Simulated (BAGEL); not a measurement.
**CHClF2O (SMILES OC(F)(F)Cl): B3LYP/6-31G(d) (density fitting with qzvpp-jkfit, spherical functions)**

Aim: the energy change on altering one bond length of CHClF2O at B3LYP/6-31G* (density fitting with qzvpp-jkfit, spherical functions), from 2 runs. 

The calculation is run with BAGEL 1.2.2.

1 further run of the same task is left out (set aside as unsound or not needed). Runs told in other sessions of the task aren't counted.

## 1. Starting point

The species is CHClF2O (6 atoms), meant as a singlet with charge 0. As SMILES, `OC(F)(F)Cl`. The coordinates come from a PBE0-D4/def2-TZVP relaxation. This is one conformer, not always the lowest.

Bond lengths: O1–C2 1.342 Å, C2–F3 1.344 Å, C2–F4 1.344 Å, C2–Cl5 1.756 Å, O1–H6 0.967 Å. Angles: O1–C2–F3 111.6°, O1–C2–F4 111.6°, O1–C2–Cl5 109.0°, F3–C2–F4 105.8°, F3–C2–Cl5 109.4°, F4–C2–Cl5 109.4°, C2–O1–H6 108.3°.

## 2. A single-point energy at B3LYP/6-31G(d) (density fitting with qzvpp-jkfit, spherical functions)

dft.json

```json
{ "bagel": [

{
  "title": "molecule",
  "basis": "6-31gs.json",
  "df_basis": "qzvpp-jkfit",
  "angstrom": true,
  "geometry": [
    { "atom": "O", "xyz": [       0.108700,       0.330700,       1.041300 ] },
    { "atom": "C", "xyz": [       0.025500,       0.014400,      -0.260600 ] },
    { "atom": "F", "xyz": [      -1.234500,      -0.290400,      -0.615400 ] },
    { "atom": "F", "xyz": [       0.761100,      -1.071500,      -0.553600 ] },
    { "atom": "Cl", "xyz": [       0.588100,       1.375700,      -1.215700 ] },
    { "atom": "H", "xyz": [      -0.206800,      -0.422900,       1.557800 ] }
  ]
},

{
  "title": "ks",
  "xc_func": "b3lyp",
  "charge": 0
},

{
  "title": "print",
  "file": "orbitals.molden",
  "orbitals": true
}

]}
```

The basis set 6-31G* is read from a file made from the Basis Set Exchange's data (not shown).

Launch:

```console
$ BAGEL_NUM_THREADS=1 BAGEL dft.json > dft.out
```

The log of the run:

```text
* using 1 threads per process

  ===============================================================
  ===============================================================

  *** Geometry ***

  { "atom" : "O", "xyz" : [      0.205413,      0.624932,      1.967772 ] },
  { "atom" : "C", "xyz" : [      0.048188,      0.027212,     -0.492463 ] },
  { "atom" : "F", "xyz" : [     -2.332867,     -0.548776,     -1.162937 ] },
  { "atom" : "F", "xyz" : [      1.438271,     -2.024842,     -1.046152 ] },
  { "atom" : "Cl", "xyz" : [      1.111348,      2.599696,     -2.297340 ] },
  { "atom" : "H", "xyz" : [     -0.390795,     -0.799165,      2.943815 ] },

  Number of auxiliary basis functions:      452

  Since a DF basis is specified, we compute 2- and 3-index integrals:
    o Being stored without compression. Storage requirement is 0.021 GB

  Number of basis functions:       76
  Number of electrons      :       50

    * METHOD: MOLECULE                             0.17

  *** Kohn-Sham DFT ***

    * Removing 11386 points whose weight is below 1.00e-10
    * Grid points: 78050

  === Nuclear Repulsion ===
   251.2856728570

       - DIIS with orbital gradients will be used.

  === KS iteration (b3lyp / 6-31gs.json) ===
      0       -737.46051700          0.14889631           0.24
      1       -675.50668398          0.23906525           0.23
      2       -697.81536959          0.23028938           0.23
      3       -756.80730531          0.14055259           0.23
      4       -757.72845513          0.13325795           0.23
      5       -773.25932331          0.03284795           0.22
      6       -773.51648044          0.02913139           0.23
      7       -773.77386204          0.00687327           0.23
      8       -773.79010195          0.00123217           0.23
      9       -773.79058538          0.00070970           0.23
     10       -773.79075536          0.00018306           0.23
     11       -773.79077058          0.00004044           0.23
     12       -773.79077123          0.00000487           0.23
     13       -773.79077124          0.00000272           0.22
     14       -773.79077124          0.00000163           0.22
     15       -773.79077124          0.00000028           0.22
     16       -773.79077124          0.00000008           0.22
     17       -773.79077124          0.00000004           0.22
     18       -773.79077124          0.00000001           0.23
    * SCF iteration converged.

    * Permanent dipole moment:
           (    0.191430,     0.434594,    -0.588978) a.u.

    * METHOD: KS                                   4.58

    * METHOD: PRINT                                0.01

  ===============================================================
```

It took 5.1 s on 1 thread of Arm Neoverse V2, shared host; peak memory 0.32 GiB.

## 3. The distorted shape

job.json

```json
{ "bagel": [

{
  "title": "molecule",
  "basis": "6-31gs.json",
  "df_basis": "qzvpp-jkfit",
  "angstrom": "true",
  "geometry": [
    { "atom": "O", "xyz": [    0.150298,    0.488843,    1.692221 ] },
    { "atom": "C", "xyz": [    0.025500,    0.014400,   -0.260600 ] },
    { "atom": "F", "xyz": [   -1.234500,   -0.290400,   -0.615400 ] },
    { "atom": "F", "xyz": [    0.761100,   -1.071500,   -0.553600 ] },
    { "atom": "Cl", "xyz": [    0.588100,    1.375700,   -1.215700 ] },
    { "atom": "H", "xyz": [   -0.165202,   -0.264757,    2.208721 ] }
  ]
},
{ "title": "ks", "xc_func": "b3lyp" },
{ "title": "print", "file": "orbitals.molden", "orbitals": "true" }

]}
```

The basis set 6-31G* is read from a file made from the Basis Set Exchange's data (not shown).

Launch:

```console
$ BAGEL_NUM_THREADS=1 BAGEL job.json > job.out
```

The log of the run:

```text
* using 1 threads per process

  ===============================================================
  ===============================================================

  *** Geometry ***

  { "atom" : "O", "xyz" : [      0.284022,      0.923779,      3.197834 ] },
  { "atom" : "C", "xyz" : [      0.048188,      0.027212,     -0.492463 ] },
  { "atom" : "F", "xyz" : [     -2.332867,     -0.548776,     -1.162937 ] },
  { "atom" : "F", "xyz" : [      1.438271,     -2.024842,     -1.046152 ] },
  { "atom" : "Cl", "xyz" : [      1.111348,      2.599696,     -2.297340 ] },
  { "atom" : "H", "xyz" : [     -0.312187,     -0.500318,      4.173878 ] },

  Number of auxiliary basis functions:      452

  Since a DF basis is specified, we compute 2- and 3-index integrals:
    o Being stored without compression. Storage requirement is 0.021 GB

  Number of basis functions:       76
  Number of electrons      :       50

    * METHOD: MOLECULE                             0.17

  *** Kohn-Sham DFT ***

    * Removing 10255 points whose weight is below 1.00e-10
    * Grid points: 79181

  === Nuclear Repulsion ===
   231.3574722199

       - DIIS with orbital gradients will be used.

  === KS iteration (b3lyp / 6-31gs.json) ===
      0       -728.17555871          0.14180897           0.25
      1       -592.80970667          0.12496535           0.25
      2       -719.81381220          0.18199004           0.24
      3       -740.13994807          0.13583900           0.22
      4       -742.61000994          0.13543398           0.22
      5       -742.57034106          0.13513965           0.22
      6       -742.56278378          0.13515922           0.23
      7       -592.33410120          0.16123085           0.23
      8       -750.65277660          0.09807323           0.23
      9       -769.14185456          0.07548620           0.23
     10       -763.41658303          0.08788555           0.23
     11       -764.04025066          0.08680189           0.24
     12       -764.23290157          0.08332890           0.23
     13       -716.70283322          0.20344582           0.22
     14       -772.41040056          0.04587952           0.23
     15       -773.39975194          0.02192310           0.23
     16       -773.54902565          0.01936679           0.22
     17       -773.67405484          0.00526876           0.25
     18       -773.67868993          0.00384852           0.24
     19       -773.68667341          0.00054334           0.24
     20       -773.68684191          0.00012254           0.24
     21       -773.68684797          0.00004502           0.23
     22       -773.68684881          0.00001063           0.22
     23       -773.68684887          0.00000419           0.22
     24       -773.68684888          0.00000260           0.23
     25       -773.68684888          0.00000030           0.23
     26       -773.68684888          0.00000010           0.23
     27       -773.68684888          0.00000007           0.23
     28       -773.68684888          0.00000002           0.23
     29       -773.68684888          0.00000001           0.24
    * SCF iteration converged.

    * Permanent dipole moment:
           (    0.178687,     0.463283,     0.169025) a.u.

    * METHOD: KS                                   7.26

    * METHOD: PRINT                                0.01

  ===============================================================
```

Wall time 7.8 s (1 thread of Arm Neoverse V2, shared host); peak memory 0.32 GiB.

## 4. Results

At B3LYP/6-31G* (density fitting with qzvpp-jkfit, spherical functions):

| quantity | value |
| --- | --- |
| first shape: total energy | -773.79077 Eh |
| first shape: dipole moment | 1.92 D |
| first shape: HOMO energy | -9.02 eV |
| first shape: LUMO energy | 0.35 eV |
| first shape: HOMO–LUMO gap | 9.37 eV |
| distorted shape: total energy | -773.68685 Eh |
| distorted shape: dipole moment | 1.33 D |
| distorted shape: HOMO energy | -7.97 eV |
| distorted shape: LUMO energy | -2.83 eV |
| distorted shape: HOMO–LUMO gap | 5.14 eV |
| energy change with the O1–C2 bond stretched from 1.342 to 2.013 Å | 2.828 eV |

In words: With the O1–C2 bond stretched from 1.342 to 2.013 Å the energy rises by 2.83 eV (65 kcal/mol). The first shape isn't relaxed at this level, so the change isn't measured from a minimum.
